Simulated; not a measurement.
Input file for the program: R-PBE/def2-TZVPP on C2H6 (SMILES CC).

Input:
```yaml
crystal:
  periodic: [false, false, false]
  atoms:
    - {symbol: C, position_ang: [-0.75865626, 0.08123672, -0.01306026]}
    - {symbol: C, position_ang: [0.75865626, -0.08123672, 0.01306026]}
    - {symbol: H, position_ang: [-1.21870225, -0.60097645, -0.73077536]}
    - {symbol: H, position_ang: [-1.04441456, 1.09685832, -0.29417772]}
    - {symbol: H, position_ang: [-1.19697452, -0.12537618, 0.96538763]}
    - {symbol: H, position_ang: [1.04441456, -1.09685832, 0.29417772]}
    - {symbol: H, position_ang: [1.21870225, 0.60097645, 0.73077536]}
    - {symbol: H, position_ang: [1.19697452, 0.12537618, -0.96538763]}
basis:
  gaussian:
    orbitals: def2-TZVPP
hamiltonian:
  xc: {name: PBE}
accuracy: high
relax: {f_tol: 0.0005, max_steps: 60}
scf: {lower_state_search: off}
output: {forces: true}
```

The log:

```
WARN dft: RAYON_NUM_THREADS=2 ignored (pool sized by the plan → 2); use --threads N
Functional definition: PBE
these checks for a lower state are left out or cut short: stability, starts, cluster_reference, orbital_swaps, neighbouring_geometries, increment
integrals: 0.34 GiB planned
2810 factors; integrals over basis functions are off by at most 1.9e-9 eV
mean field: 0.68 GiB planned
mean field evaluation 1: about -2158.6169 eV, gradient 6.8e1 eV
mean field evaluation 2: about -2141.0197 eV, gradient 1.0e2 eV
mean field evaluation 4: about -2169.6338 eV, gradient 1.9e0 eV
mean field evaluation 8: about -2169.6379 eV, gradient 1.3e-2 eV
mean field evaluation 16: about -2169.6379 eV, gradient 4.2e-7 eV
mean field -2169.63790732 eV, -79.7327224608 hartree, gradient 2.4e-8 eV, S^2 0.000000; 0 other end points of the search recorded, 0 dependent functions left out
the calculation of the forces begins
reference -2169.63791067 eV, -79.7327225837 hartree; 9, 9 occupied and 137, 137 virtual orbitals, 2810 factors
relax step   1: F+E_penalty+E_count = -2169.63790732 eV  Δ(F+E_penalty+E_count) = +0.000e0 eV  max|allowed force component| = 2.160e-1 eV/Å  Δτ_max = 0.0000 Å  (16 SCF iters, accepted)
these checks for a lower state are left out or cut short: stability, starts, cluster_reference, orbital_swaps, neighbouring_geometries, increment
integrals: 0.34 GiB planned
2810 factors; integrals over basis functions are off by at most 1.9e-9 eV
mean field: 0.68 GiB planned
mean field -2169.64271297 eV, -79.7328990650 hartree, gradient 1.6e-8 eV, S^2 0.000000; 0 other end points of the search recorded, 0 dependent functions left out
the calculation of the forces begins
reference -2169.64271633 eV, -79.7328991883 hartree; 9, 9 occupied and 137, 137 virtual orbitals, 2810 factors
relax step   2: F+E_penalty+E_count = -2169.64271297 eV  Δ(F+E_penalty+E_count) = -4.806e-3 eV  max|allowed force component| = 7.957e-2 eV/Å  Δτ_max = 0.0059 Å  (23 SCF iters, accepted)
these checks for a lower state are left out or cut short: stability, starts, cluster_reference, orbital_swaps, neighbouring_geometries, increment
integrals: 0.34 GiB planned
2810 factors; integrals over basis functions are off by at most 1.9e-9 eV
mean field: 0.68 GiB planned
mean field evaluation 32: about -2169.6432 eV, gradient 1.0e-4 eV
mean field -2169.64321360 eV, -79.7329174627 hartree, gradient 3.0e-8 eV, S^2 0.000000; 0 other end points of the search recorded, 0 dependent functions left out
the calculation of the forces begins
reference -2169.64321696 eV, -79.7329175861 hartree; 9, 9 occupied and 137, 137 virtual orbitals, 2810 factors
relax step   3: F+E_penalty+E_count = -2169.64321360 eV  Δ(F+E_penalty+E_count) = -5.006e-4 eV  max|allowed force component| = 1.520e-2 eV/Å  Δτ_max = 0.0025 Å  (16 SCF iters, accepted)
these checks for a lower state are left out or cut short: stability, starts, cluster_reference, orbital_swaps, neighbouring_geometries, increment
integrals: 0.34 GiB planned
2810 factors; integrals over basis functions are off by at most 1.9e-9 eV
mean field: 0.68 GiB planned
mean field -2169.64321758 eV, -79.7329176091 hartree, gradient 1.4e-8 eV, S^2 0.000000; 0 other end points of the search recorded, 0 dependent functions left out
the calculation of the forces begins
reference -2169.64322094 eV, -79.7329177325 hartree; 9, 9 occupied and 137, 137 virtual orbitals, 2810 factors
relax step   4: F+E_penalty+E_count = -2169.64321758 eV  Δ(F+E_penalty+E_count) = -3.983e-6 eV  max|allowed force component| = 3.016e-4 eV/Å  Δτ_max = 0.0003 Å  (14 SCF iters, accepted)
Total energy: -2169.64322094 eV, -79.7329177325 hartree
Atom 0 at    -0.759550     0.081333    -0.013076 Å, force     0.000004    -0.000001     0.000000 eV/Å
Atom 1 at     0.759550    -0.081333     0.013076 Å, force    -0.000004     0.000001    -0.000000 eV/Å
Atom 2 at    -1.224996    -0.604523    -0.734980 Å, force    -0.000135     0.000236     0.000213 eV/Å
Atom 3 at    -1.049703     1.103109    -0.295863 Å, force    -0.000187    -0.000279     0.000081 eV/Å
Atom 4 at    -1.203143    -0.126179     0.970971 Å, force    -0.000141     0.000092    -0.000302 eV/Å
Atom 5 at     1.049703    -1.103109     0.295863 Å, force     0.000187     0.000279    -0.000081 eV/Å
Atom 6 at     1.224996     0.604523     0.734980 Å, force     0.000135    -0.000236    -0.000213 eV/Å
Atom 7 at     1.203143     0.126179    -0.970971 Å, force     0.000141    -0.000092     0.000302 eV/Å
Dipole moment:    -0.000000     0.000000    -0.000000 e Å
Checks for a lower state left out: stability, starts, cluster_reference, orbital_swaps, neighbouring_geometries, increment
```

Self-consistency was reached.

Cost: very roughly 17 core-seconds.
